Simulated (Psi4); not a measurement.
# B3LYP/6-31G(d) (spherical functions, sweep point 8) run of C2H2FN (SMILES N#CCF)

What is the vertical electron affinity of C2H2FN at B3LYP/6-31G* (spherical functions, sweep point 8)? 

The calculation is run with Psi4 1.11.

4 further runs of the same task are left out: 4 set aside as unsound or not needed.

## 1. The system as given

The species is C2H2FN (6 atoms), meant as a singlet with charge 0. SMILES: `N#CCF`. Geometry: relaxed at PBE0-D4/def2-TZVP.

Bond lengths: N1–C2 1.148 Å, C2–C3 1.461 Å, C3–F4 1.369 Å, C3–H5 1.094 Å, C3–H6 1.094 Å. Angles: N1–C2–C3 178.6°, C2–C3–F4 110.8°, C2–C3–H5 109.3°, C2–C3–H6 109.3°, F4–C3–H5 109.1°, F4–C3–H6 109.1°, H5–C3–H6 109.3°.

## 2. The energy at B3LYP/6-31G(d) (spherical functions, sweep point 8)

job.inp

```
memory 1600 mb

molecule molecule1 {
  N     -1.529900    -1.437900     0.378100
  C     -0.705300    -0.665400     0.173900
  C      0.326600     0.340600    -0.065100
  F      1.299700    -0.150000    -0.893200
  H      0.778700     0.627700     0.888400
  H     -0.127700     1.220900    -0.528300
  symmetry c1
}

set globals {
  basis 6-31G*
  reference rks
  puream true
  scf_type pk
  dft_radial_points 250
  dft_spherical_points 1202
}

energy_value = energy("b3lyp")
```

Command:

```sh
psi4 -n 1 job.inp job.out
```

job.out, shortened:

```text
[...]
  Running in c1 symmetry.
[...]
  Nuclear repulsion =  100.217958129320351
[...]
  Multiplicity = 1
[...]
  Nalpha       = 15
  Nbeta        = 15
[...]
    Number of basis functions: 60
[...]
   @RKS iter   1:  -231.80674411103945   -4.19258e-01   9.47192e-03 ADIIS/DIIS
[...]
   @RKS iter   9:  -231.96177453615658   -2.61461e-08   5.61599e-07 DIIS
[...]
    Orbital Energies [Eh]
    ---------------------
    Doubly Occupied:
       1A    -24.706737     2A    -14.354894     3A    -10.316608
       4A    -10.239416     5A     -1.225573     6A     -0.926825
       7A     -0.777920     8A     -0.569556     9A     -0.535446
      10A     -0.533365    11A     -0.405013    12A     -0.391274
      13A     -0.371361    14A     -0.358423    15A     -0.342784
[...]
  @RKS Final Energy:  -231.96177453615658
   => Energetics <=
    Nuclear Repulsion Energy =            100.2179581293203512
    One-Electron Energy =                -515.4405282316542980
    Two-Electron Energy =                 206.6563272665585487
    DFT Exchange-Correlation Energy =     -23.3955317003811452
    Empirical Dispersion Energy =           0.0000000000000000
    VV10 Nonlocal Energy =                  0.0000000000000000
    Total Energy =                       -231.9617745361565824
[...]
 Multipole Moments:
 ------------------------------------------------------------------------------------
     Multipole            Electronic (a.u.)      Nuclear  (a.u.)        Total (a.u.)
 ------------------------------------------------------------------------------------
 L = 1.  Multiply by 2.5417464519 to convert [e a0] to [Debye]
 Dipole X            :          1.0818330           -0.6015948            0.4802382
 Dipole Y            :         -1.1685883            2.2723839            1.1037957
 Dipole Z            :         -1.1816429            1.3365454            0.1549025
 Magnitude           :                                                    1.2136673
[...]
```

It took 23 s on 1 thread of Intel Xeon 6975P-C (Granite Rapids), shared host; peak memory 1.3 GiB.

## 3. The doublet anion

job.dat

```
memory 1600 MB

molecule mol {
  -1 2
  N     -1.529900    -1.437900     0.378100
  C     -0.705300    -0.665400     0.173900
  C      0.326600     0.340600    -0.065100
  F      1.299700    -0.150000    -0.893200
  H      0.778700     0.627700     0.888400
  H     -0.127700     1.220900    -0.528300
  units angstrom
  symmetry c1
}

set basis 6-31G*
set reference uks
set puream true
set scf_type pk
set dft_radial_points 250
set dft_spherical_points 1202
set maxiter 150

E, wfn = energy("b3lyp", return_wfn=True)
```

Command:

```sh
psi4 -n 1 job.dat job.out
```

job.out, shortened:

```text
[...]
  Running in c1 symmetry.
[...]
  Nuclear repulsion =  100.217958129320351
[...]
  Multiplicity = 2
[...]
  Nalpha       = 16
  Nbeta        = 15
[...]
    Number of basis functions: 60
[...]
   @UKS iter   1:  -231.54655894388335   -1.59073e-01   1.28801e-02 ADIIS/DIIS
[...]
   @UKS iter  12:  -231.86908919795198   -1.23175e-08   3.31241e-07 DIIS
[...]
   @S^2 Observed:                7.522844961E-01
[...]
    Orbital Energies [Eh]
    ---------------------
    Alpha Occupied:
       1A    -24.433723     2A    -14.031489     3A    -10.041192
       4A     -9.923950     5A     -0.965456     6A     -0.627373
       7A     -0.502677     8A     -0.297539     9A     -0.280033
      10A     -0.274635    11A     -0.141410    12A     -0.130576
      13A     -0.091568    14A     -0.083552    15A     -0.060912
      16A      0.193857
    Alpha Virtual:
      17A      0.292907    18A      0.307322    19A      0.387769
      20A      0.428193    21A      0.446524    22A      0.529456
      23A      0.740050    24A      0.795574    25A      0.811822
[...]
  @UKS Final Energy:  -231.86908919795198
   => Energetics <=
    Nuclear Repulsion Energy =            100.2179581293203512
    One-Electron Energy =                -523.7352732928893602
    Two-Electron Energy =                 215.3341497280923988
    DFT Exchange-Correlation Energy =     -23.6859237624753511
    Empirical Dispersion Energy =           0.0000000000000000
    VV10 Nonlocal Energy =                  0.0000000000000000
    Total Energy =                       -231.8690891979519790
[...]
 Multipole Moments:
 ------------------------------------------------------------------------------------
     Multipole            Electronic (a.u.)      Nuclear  (a.u.)        Total (a.u.)
 ------------------------------------------------------------------------------------
 L = 1.  Multiply by 2.5417464519 to convert [e a0] to [Debye]
 Dipole X            :          1.7504974           -0.6015948            1.1489026
 Dipole Y            :         -1.2419457            2.2723839            1.0304382
 Dipole Z            :         -1.6402363            1.3365454           -0.3036910
 Magnitude           :                                                    1.5728980
[...]
```

Wall time 46 s (1 thread of Intel Xeon 6975P-C (Granite Rapids), shared host); peak memory 1.3 GiB.

## 4. Results

At B3LYP/6-31G* (spherical functions, sweep point 8):

| quantity | value |
| --- | --- |
| singlet C2H2FN: total energy | -231.96177 Eh |
| singlet C2H2FN: dipole moment | 3.08 D |
| singlet C2H2FN: HOMO energy | -9.33 eV |
| singlet C2H2FN: LUMO energy | -0.26 eV |
| singlet C2H2FN: HOMO–LUMO gap | 9.06 eV |
| doublet anion: total energy | -231.86909 Eh |
| doublet anion: HOMO energy (highest over α and β) | 5.28 eV |
| doublet anion: LUMO energy (lowest over α and β) | 7.78 eV |
| doublet anion: ⟨S²⟩ | 0.752 |
| vertical electron affinity (to the doublet anion) | -2.522 eV |

What this shows: The anion lies 2.52 eV (243 kJ/mol) above the neutral: the electron isn't bound at this level, and such a value depends on the basis. Without diffuse functions anions come out too high. The HOMO (doublet anion) lies at positive energy, 5.28 eV; only total energies tell whether the electron is bound.
